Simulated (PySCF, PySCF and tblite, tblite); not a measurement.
# C₃H₆O: a scan of ring puckering, part 3 of 4

PySCF and tblite. Atoms count from 0. The steps go on from the part before.

## 18. Couplings, coordinate held at 22.3: B3LYP/6-31G*+pcJ-1

What the job is given:

```
{"job": {"kind": "j", "xc": "B3LYP", "basis": {"default": "6-31G*", "H": "pcJ-1"}, "nuclei": ["H"], "every": 1, "pop": false}, "charge": 0, "multiplicity": 1}
C     -0.080393     0.807366     0.096629
C     -0.938429    -0.397080    -0.293899
O      0.244048    -1.110927    -0.667171
C      1.023142    -0.258828     0.178042
H      0.070566     1.492593    -0.731588
H     -0.338373     1.349978     1.002516
H     -1.638411    -0.288221    -1.123584
H     -1.435070    -0.872318     0.558981
H      1.138938    -0.690562     1.177694
H      1.999338    -0.028054    -0.249678
```

The program printed:

```text
coarse grid: 8064 points
cycle   1  E = -193.0638094366  dE =  4.940e-01  |g| = 6.105e-01  |ddm| = 2.596e+00
cycle   2  E = -192.9395448321  dE =  1.243e-01  |g| = 1.009e+00  |ddm| = 1.430e+00
cycle   3  E = -193.1387447416  dE = -1.992e-01  |g| = 8.109e-02  |ddm| = 9.673e-01
cycle   4  E = -193.1399157321  dE = -1.171e-03  |g| = 3.783e-02  |ddm| = 8.668e-02
cycle   5  E = -193.1402600479  dE = -3.443e-04  |g| = 6.022e-03  |ddm| = 3.361e-02
cycle   6  E = -193.1402678356  dE = -7.788e-06  |g| = 4.971e-04  |ddm| = 5.035e-03
final grid: 77064 points
cycle   7  E = -193.1082989416  dE = -2.300e-05  |g| = 5.768e-03  |ddm| = 1.717e-02
cycle   8  E = -193.1082931255  dE =  5.816e-06  |g| = 7.841e-03  |ddm| = 1.010e-02
cycle   9  E = -193.1083068391  dE = -1.371e-05  |g| = 9.442e-04  |ddm| = 5.665e-03
cycle  10  E = -193.1083070117  dE = -1.726e-07  |g| = 1.756e-04  |ddm| = 9.068e-04
cycle  11  E = -193.1083070176  dE = -5.907e-09  |g| = 1.960e-05  |ddm| = 1.485e-04
cycle  12  E = -193.1083070177  dE = -8.185e-11  |g| = 4.009e-06  |ddm| = 2.267e-05
converged SCF energy = -193.1083070177

Indirect spin-spin couplings (Hz)
  i      j    bonds     total        FC       PSO       DSO        SD
  4 H    5 H    2     -9.701    -9.168     2.152    -2.685         -
  4 H    6 H    3      8.361     8.359     0.232    -0.230         -
  4 H    7 H    3      9.479    10.439     1.901    -2.861         -
  4 H    8 H    3      9.202    10.156     1.893    -2.847         -
  4 H    9 H    3      8.149     8.144     0.228    -0.224         -
  5 H    6 H    3      0.980     1.633     1.373    -2.026         -
  5 H    7 H    3      5.304     5.303     0.269    -0.268         -
  5 H    8 H    3      5.119     5.119     0.273    -0.274         -
  5 H    9 H    3      0.963     1.613     1.369    -2.020         -
  6 H    7 H    2     -5.257    -4.716     1.931    -2.472         -
  6 H    8 H    4     -1.692    -0.780     1.719    -2.631         -
  6 H    9 H    4      2.152     2.886     1.512    -2.246         -
  7 H    8 H    4     -0.271    -0.334    -0.221     0.283         -
  7 H    9 H    4     -1.697    -0.784     1.719    -2.632         -
  8 H    9 H    2     -5.036    -4.486     1.941    -2.492         -
```

Wall time 4 s (1 thread of Intel Xeon Platinum 8488C, shared host); peak memory 0.51 GiB.

In short: HOMO -6.65 eV, LUMO 1.49 eV; dipole 1.78 D.

## 19. Couplings, coordinate held at -22.3: B3LYP/6-31G*+pcJ-1

What the job is given:

```
{"job": {"kind": "j", "xc": "B3LYP", "basis": {"default": "6-31G*", "H": "pcJ-1"}, "nuclei": ["H"], "every": 1, "pop": false}, "charge": 0, "multiplicity": 1}
C     -0.107630     0.777327     0.220875
C     -0.932854    -0.389503    -0.324100
O      0.057250    -1.305298     0.153781
C      1.028808    -0.254785     0.149235
H     -0.024978     1.675302    -0.386259
H     -0.370711     1.028312     1.243660
H     -0.992477    -0.405722    -1.417788
H     -1.916392    -0.577111     0.109208
H      1.720975    -0.322408     0.989481
H      1.581101    -0.229024    -0.796017
```

The program printed:

```text
coarse grid: 8064 points
cycle   1  E = -193.0639786442  dE =  4.938e-01  |g| = 6.101e-01  |ddm| = 2.596e+00
cycle   2  E = -192.9398956246  dE =  1.241e-01  |g| = 1.009e+00  |ddm| = 1.430e+00
cycle   3  E = -193.1388387426  dE = -1.989e-01  |g| = 8.109e-02  |ddm| = 9.673e-01
cycle   4  E = -193.1400105774  dE = -1.172e-03  |g| = 3.779e-02  |ddm| = 8.665e-02
cycle   5  E = -193.1403541971  dE = -3.436e-04  |g| = 6.009e-03  |ddm| = 3.358e-02
cycle   6  E = -193.1403619522  dE = -7.755e-06  |g| = 4.960e-04  |ddm| = 5.024e-03
final grid: 77064 points
cycle   7  E = -193.1083161342  dE = -2.248e-05  |g| = 6.009e-03  |ddm| = 1.598e-02
cycle   8  E = -193.1083093575  dE =  6.777e-06  |g| = 8.320e-03  |ddm| = 1.036e-02
cycle   9  E = -193.1083245654  dE = -1.521e-05  |g| = 9.886e-04  |ddm| = 5.961e-03
cycle  10  E = -193.1083247578  dE = -1.924e-07  |g| = 1.656e-04  |ddm| = 9.380e-04
cycle  11  E = -193.1083247631  dE = -5.260e-09  |g| = 1.877e-05  |ddm| = 1.368e-04
cycle  12  E = -193.1083247632  dE = -7.384e-11  |g| = 4.682e-06  |ddm| = 2.108e-05
converged SCF energy = -193.1083247632

Indirect spin-spin couplings (Hz)
  i      j    bonds     total        FC       PSO       DSO        SD
  4 H    5 H    2     -9.703    -9.170     2.151    -2.684         -
  4 H    6 H    3      5.316     5.313     0.266    -0.263         -
  4 H    7 H    3      0.984     1.637     1.373    -2.026         -
  4 H    8 H    3      0.969     1.619     1.368    -2.018         -
  4 H    9 H    3      5.128     5.127     0.271    -0.271         -
  5 H    6 H    3      9.480    10.439     1.901    -2.861         -
  5 H    7 H    3      8.354     8.353     0.235    -0.234         -
  5 H    8 H    3      8.152     8.147     0.227    -0.222         -
  5 H    9 H    3      9.187    10.141     1.892    -2.845         -
  6 H    7 H    2     -5.231    -4.689     1.932    -2.474         -
  6 H    8 H    4     -1.694    -0.782     1.718    -2.630         -
  6 H    9 H    4     -0.271    -0.334    -0.221     0.284         -
  7 H    8 H    4      2.152     2.886     1.511    -2.245         -
  7 H    9 H    4     -1.692    -0.780     1.719    -2.631         -
  8 H    9 H    2     -5.053    -4.504     1.940    -2.488         -
```

Run time: 4 s. Hardware: 1 thread of Intel Xeon Platinum 8488C, shared host; peak memory 0.51 GiB.

Key values: HOMO -6.65 eV, LUMO 1.49 eV; dipole 1.78 D.

## 20. Couplings, coordinate held at 7.7: B3LYP/6-31G*+pcJ-1

What the job is given:

```
{"job": {"kind": "j", "xc": "B3LYP", "basis": {"default": "6-31G*", "H": "pcJ-1"}, "nuclei": ["H"], "every": 1, "pop": false}, "charge": 0, "multiplicity": 1}
C     -0.084633     0.782118     0.136447
C     -0.954417    -0.397827    -0.305363
O      0.192861    -1.244419    -0.414301
C      1.042158    -0.254347     0.171675
H      0.040753     1.549474    -0.622468
H     -0.344736     1.238274     1.087525
H     -1.476498    -0.291923    -1.259211
H     -1.651439    -0.764848     0.454607
H      1.364782    -0.545286     1.176409
H      1.918090    -0.050702    -0.448603
```

The program printed:

```text
coarse grid: 8064 points
cycle   1  E = -193.0659832375  dE =  4.818e-01  |g| = 6.118e-01  |ddm| = 2.610e+00
cycle   2  E = -192.9499577196  dE =  1.160e-01  |g| = 9.920e-01  |ddm| = 1.399e+00
cycle   3  E = -193.1410325365  dE = -1.911e-01  |g| = 7.881e-02  |ddm| = 9.189e-01
cycle   4  E = -193.1421458440  dE = -1.113e-03  |g| = 3.622e-02  |ddm| = 8.421e-02
cycle   5  E = -193.1424615102  dE = -3.157e-04  |g| = 5.858e-03  |ddm| = 3.191e-02
cycle   6  E = -193.1424688784  dE = -7.368e-06  |g| = 4.319e-04  |ddm| = 4.641e-03
final grid: 77064 points
cycle   7  E = -193.1109299258  dE = -2.226e-05  |g| = 6.110e-03  |ddm| = 1.689e-02
cycle   8  E = -193.1109229073  dE =  7.018e-06  |g| = 8.486e-03  |ddm| = 1.044e-02
cycle   9  E = -193.1109386716  dE = -1.576e-05  |g| = 9.884e-04  |ddm| = 5.984e-03
cycle  10  E = -193.1109388643  dE = -1.926e-07  |g| = 1.729e-04  |ddm| = 9.506e-04
cycle  11  E = -193.1109388700  dE = -5.759e-09  |g| = 1.973e-05  |ddm| = 1.389e-04
cycle  12  E = -193.1109388701  dE = -7.952e-11  |g| = 5.262e-06  |ddm| = 2.119e-05
converged SCF energy = -193.1109388701

Indirect spin-spin couplings (Hz)
  i      j    bonds     total        FC       PSO       DSO        SD
  4 H    5 H    2    -11.376   -10.877     2.149    -2.648         -
  4 H    6 H    3      9.989     9.928     0.144    -0.083         -
  4 H    7 H    3      7.701     8.558     1.738    -2.595         -
  4 H    8 H    3      7.688     8.544     1.737    -2.593         -
  4 H    9 H    3      9.961     9.902     0.150    -0.092         -
  5 H    6 H    3      3.958     4.704     1.548    -2.294         -
  5 H    7 H    3      8.672     8.608     0.157    -0.092         -
  5 H    8 H    3      8.662     8.595     0.153    -0.086         -
  5 H    9 H    3      3.961     4.707     1.550    -2.296         -
  6 H    7 H    2     -6.101    -5.577     1.921    -2.445         -
  6 H    8 H    4     -0.918     0.023     1.773    -2.714         -
  6 H    9 H    4     -0.916    -0.336     1.106    -1.686         -
  7 H    8 H    4     -1.141    -0.831     0.521    -0.830         -
  7 H    9 H    4     -0.921     0.020     1.774    -2.714         -
  8 H    9 H    2     -6.098    -5.575     1.921    -2.445         -
```

Wall time 4 s (1 thread of Intel Xeon Platinum 8488C, shared host); peak memory 0.51 GiB.

Key values: HOMO -6.59 eV, LUMO 1.39 eV; dipole 1.87 D.

## 21. Couplings, coordinate held at 34.6: B3LYP/6-31G*+pcJ-1

What the job is given:

```
{"job": {"kind": "j", "xc": "B3LYP", "basis": {"default": "6-31G*", "H": "pcJ-1"}, "nuclei": ["H"], "every": 1, "pop": false}, "charge": 0, "multiplicity": 1}
C     -0.085672     0.843751     0.061947
C     -0.913776    -0.392821    -0.270803
O      0.275863    -0.955916    -0.836176
C      0.999929    -0.273397     0.191206
H      0.093199     1.452997    -0.814644
H     -0.341112     1.447038     0.931446
H     -1.723993    -0.309140    -0.998053
H     -1.242446    -0.949513     0.611588
H      0.960206    -0.805855     1.144211
H      2.027348    -0.047012    -0.093873
```

The program printed:

```text
coarse grid: 8064 points
cycle   1  E = -193.0535219923  dE =  5.115e-01  |g| = 6.080e-01  |ddm| = 2.584e+00
cycle   2  E = -192.9186325708  dE =  1.349e-01  |g| = 1.031e+00  |ddm| = 1.478e+00
cycle   3  E = -193.1279877790  dE = -2.094e-01  |g| = 8.161e-02  |ddm| = 1.025e+00
cycle   4  E = -193.1291586168  dE = -1.171e-03  |g| = 3.918e-02  |ddm| = 8.825e-02
cycle   5  E = -193.1295280357  dE = -3.694e-04  |g| = 6.293e-03  |ddm| = 3.503e-02
cycle   6  E = -193.1295365424  dE = -8.507e-06  |g| = 8.287e-04  |ddm| = 5.474e-03
final grid: 77064 points
cycle   7  E = -193.0976204318  dE = -2.286e-05  |g| = 5.965e-03  |ddm| = 1.717e-02
cycle   8  E = -193.0976136607  dE =  6.771e-06  |g| = 8.288e-03  |ddm| = 1.020e-02
cycle   9  E = -193.0976286878  dE = -1.503e-05  |g| = 1.012e-03  |ddm| = 6.001e-03
cycle  10  E = -193.0976288901  dE = -2.024e-07  |g| = 1.824e-04  |ddm| = 9.884e-04
cycle  11  E = -193.0976288966  dE = -6.452e-09  |g| = 2.272e-05  |ddm| = 1.566e-04
cycle  12  E = -193.0976288967  dE = -1.036e-10  |g| = 8.551e-06  |ddm| = 2.895e-05
converged SCF energy = -193.0976288967

Indirect spin-spin couplings (Hz)
  i      j    bonds     total        FC       PSO       DSO        SD
  4 H    5 H    2     -7.025    -6.432     2.171    -2.764         -
  4 H    6 H    3      6.031     6.107     0.359    -0.434         -
  4 H    7 H    3      9.062    10.092     2.019    -3.049         -
  4 H    8 H    3      7.495     8.493     1.974    -2.973         -
  4 H    9 H    3      5.291     5.348     0.321    -0.378         -
  5 H    6 H    3     -0.230     0.370     1.253    -1.853         -
  5 H    7 H    3      2.517     2.611     0.419    -0.513         -
  5 H    8 H    3      2.000     2.092     0.418    -0.510         -
  5 H    9 H    3     -0.221     0.361     1.226    -1.809         -
  6 H    7 H    2     -3.885    -3.333     1.927    -2.479         -
  6 H    8 H    4     -1.340    -0.471     1.652    -2.521         -
  6 H    9 H    4      6.409     7.218     1.739    -2.548         -
  7 H    8 H    4      0.175    -0.274    -0.950     1.398         -
  7 H    9 H    4     -1.251    -0.374     1.651    -2.528         -
  8 H    9 H    2     -2.857    -2.265     1.972    -2.563         -
```

It took 4 s on 1 thread of Intel Xeon Platinum 8488C, shared host; peak memory 0.51 GiB.

This run: HOMO -6.70 eV, LUMO 1.62 eV; dipole 1.67 D.

## 22. Couplings, coordinate held at -28.8: B3LYP/6-31G*+pcJ-1

What the job is given:

```
{"job": {"kind": "j", "xc": "B3LYP", "basis": {"default": "6-31G*", "H": "pcJ-1"}, "nuclei": ["H"], "every": 1, "pop": false}, "charge": 0, "multiplicity": 1}
C     -0.117061     0.787194     0.240015
C     -0.916011    -0.382934    -0.331011
O      0.028746    -1.275458     0.268883
C      1.021262    -0.253343     0.136549
H     -0.043352     1.706923    -0.335798
H     -0.377066     0.988133     1.273028
H     -0.877522    -0.440265    -1.423653
H     -1.933778    -0.550089     0.024406
H      1.772802    -0.291424     0.925148
H      1.491525    -0.278605    -0.850718
```

The program printed:

```text
coarse grid: 8064 points
cycle   1  E = -193.0602057733  dE =  5.038e-01  |g| = 6.094e-01  |ddm| = 2.589e+00
cycle   2  E = -192.9307478225  dE =  1.295e-01  |g| = 1.020e+00  |ddm| = 1.454e+00
cycle   3  E = -193.1349552562  dE = -2.042e-01  |g| = 8.188e-02  |ddm| = 9.975e-01
cycle   4  E = -193.1361439180  dE = -1.189e-03  |g| = 3.862e-02  |ddm| = 8.779e-02
cycle   5  E = -193.1365025632  dE = -3.586e-04  |g| = 6.124e-03  |ddm| = 3.439e-02
cycle   6  E = -193.1365106224  dE = -8.059e-06  |g| = 6.003e-04  |ddm| = 5.231e-03
final grid: 77064 points
cycle   7  E = -193.1043421510  dE = -2.465e-05  |g| = 5.809e-03  |ddm| = 1.806e-02
cycle   8  E = -193.1043362254  dE =  5.926e-06  |g| = 7.905e-03  |ddm| = 1.012e-02
cycle   9  E = -193.1043501598  dE = -1.393e-05  |g| = 9.615e-04  |ddm| = 5.763e-03
cycle  10  E = -193.1043503385  dE = -1.787e-07  |g| = 1.925e-04  |ddm| = 9.391e-04
cycle  11  E = -193.1043503456  dE = -7.076e-09  |g| = 2.212e-05  |ddm| = 1.618e-04
cycle  12  E = -193.1043503457  dE = -1.031e-10  |g| = 6.424e-06  |ddm| = 2.655e-05
converged SCF energy = -193.1043503457

Indirect spin-spin couplings (Hz)
  i      j    bonds     total        FC       PSO       DSO        SD
  4 H    5 H    2     -8.409    -7.845     2.162    -2.726         -
  4 H    6 H    3      3.747     3.792     0.343    -0.388         -
  4 H    7 H    3      0.199     0.821     1.306    -1.928         -
  4 H    8 H    3      0.186     0.799     1.293    -1.907         -
  4 H    9 H    3      3.414     3.457     0.344    -0.388         -
  5 H    6 H    3      9.415    10.415     1.967    -2.967         -
  5 H    7 H    3      7.122     7.159     0.297    -0.335         -
  5 H    8 H    3      6.687     6.715     0.280    -0.308         -
  5 H    9 H    3      8.639     9.623     1.946    -2.930         -
  6 H    7 H    2     -4.589    -4.039     1.932    -2.482         -
  6 H    8 H    4     -1.663    -0.769     1.684    -2.578         -
  7 H    8 H    4      4.322     5.101     1.647    -2.425         -
  7 H    9 H    4     -1.677    -0.785     1.685    -2.576         -
  8 H    9 H    2     -4.019    -3.447     1.956    -2.528         -
```

Run time: 3.9 s. Hardware: 1 thread of Intel Xeon Platinum 8488C, shared host; peak memory 0.51 GiB.

Key values: HOMO -6.68 eV, LUMO 1.56 eV; dipole 1.73 D.

## 23. Couplings, coordinate held at -15.2: B3LYP/6-31G*+pcJ-1

What the job is given:

```
{"job": {"kind": "j", "xc": "B3LYP", "basis": {"default": "6-31G*", "H": "pcJ-1"}, "nuclei": ["H"], "every": 1, "pop": false}, "charge": 0, "multiplicity": 1}
C     -0.101154     0.772256     0.200371
C     -0.944437    -0.394538    -0.319502
O      0.093746    -1.318305     0.018855
C      1.037809    -0.252638     0.156929
H     -0.010585     1.644525    -0.441365
H     -0.365405     1.073514     1.210061
H     -1.118888    -0.371289    -1.400504
H     -1.878217    -0.615424     0.200821
H      1.654849    -0.363325     1.050328
H      1.677637    -0.170829    -0.728049
```

The program printed:

```text
coarse grid: 8064 points
cycle   1  E = -193.0655649866  dE =  4.871e-01  |g| = 6.116e-01  |ddm| = 2.604e+00
cycle   2  E = -192.9458361752  dE =  1.197e-01  |g| = 1.000e+00  |ddm| = 1.413e+00
cycle   3  E = -193.1406514857  dE = -1.948e-01  |g| = 7.987e-02  |ddm| = 9.407e-01
cycle   4  E = -193.1417918299  dE = -1.140e-03  |g| = 3.696e-02  |ddm| = 8.534e-02
cycle   5  E = -193.1421205176  dE = -3.287e-04  |g| = 5.928e-03  |ddm| = 3.271e-02
cycle   6  E = -193.1421280609  dE = -7.543e-06  |g| = 4.487e-04  |ddm| = 4.821e-03
final grid: 77064 points
cycle   7  E = -193.1102125872  dE = -2.217e-05  |g| = 5.973e-03  |ddm| = 1.648e-02
cycle   8  E = -193.1102063395  dE =  6.248e-06  |g| = 8.110e-03  |ddm| = 1.026e-02
cycle   9  E = -193.1102210243  dE = -1.468e-05  |g| = 9.644e-04  |ddm| = 5.837e-03
cycle  10  E = -193.1102212041  dE = -1.799e-07  |g| = 1.655e-04  |ddm| = 9.077e-04
cycle  11  E = -193.1102212094  dE = -5.228e-09  |g| = 1.852e-05  |ddm| = 1.329e-04
cycle  12  E = -193.1102212094  dE = -7.236e-11  |g| = 4.460e-06  |ddm| = 1.952e-05
converged SCF energy = -193.1102212094

Indirect spin-spin couplings (Hz)
  i      j    bonds     total        FC       PSO       DSO        SD
  4 H    5 H    2    -10.716   -10.204     2.148    -2.659         -
  4 H    6 H    3      7.049     7.010     0.204    -0.165         -
  4 H    7 H    3      2.237     2.931     1.455    -2.150         -
  4 H    8 H    3      2.233     2.928     1.456    -2.151         -
  4 H    9 H    3      6.973     6.935     0.207    -0.169         -
  5 H    6 H    3      8.963     9.875     1.825    -2.736         -
  5 H    7 H    3      9.447     9.410     0.179    -0.143         -
  5 H    8 H    3      9.367     9.331     0.180    -0.144         -
  5 H    9 H    3      8.883     9.793     1.822    -2.732         -
  6 H    7 H    2     -5.804    -5.274     1.926    -2.457         -
  6 H    8 H    4     -1.366    -0.436     1.751    -2.681         -
  6 H    9 H    4     -0.706    -0.573     0.166    -0.300         -
  7 H    8 H    4      0.278     0.948     1.331    -2.001         -
  7 H    9 H    4     -1.362    -0.432     1.751    -2.680         -
  8 H    9 H    2     -5.774    -5.242     1.928    -2.460         -
```

Run time: 4 s. Hardware: 1 thread of Intel Xeon Platinum 8488C, shared host; peak memory 0.51 GiB.

In short: HOMO -6.61 eV, LUMO 1.43 eV; dipole 1.83 D.

[end of part 3 of 4]
